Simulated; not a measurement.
Computed with an electronic-structure code on PBE0-D4/def2-TZVP structures; ΔE is electronic, products minus reactants. CBS: MP2 limit from def2 TZ/QZ plus the TZ coupled-cluster correction, frozen cores.

Consider the isomerisation: `c1cnoc1` → `c1cocn1`.

| species | MP2/CBS(def2) energy (Eh) |
| --- | --- |
| `c1cnoc1` | -245.71013 |
| `c1cocn1` | -245.74814 |

Problem. Work out ΔE.

Solution. ΔE = (-245.74814) − (-245.71013) = -0.03801 Eh = -99.8 kJ/mol. CCSD(T)/CBS gives -98.2 kJ/mol.

Largest T1 diagnostic among the species: 0.016.

At CCSD(T), def2-SVP lies −6.3 kJ/mol from the extrapolated value and def2-TZVPP +0.3 kJ/mol. From BLYP to BHLYP (50 % exact exchange), in def2-TZVPP and without D4, ΔE moves by −19.2 kJ/mol.

Wall-clock times of runs on species here: PBE0-D4/def2-TZVP vibrational analysis (2 runs), 50 s to 1.9 min each. They ran on 2 to 4 threads of Arm Neoverse V2 (where recorded). Some shared hosts; development build.
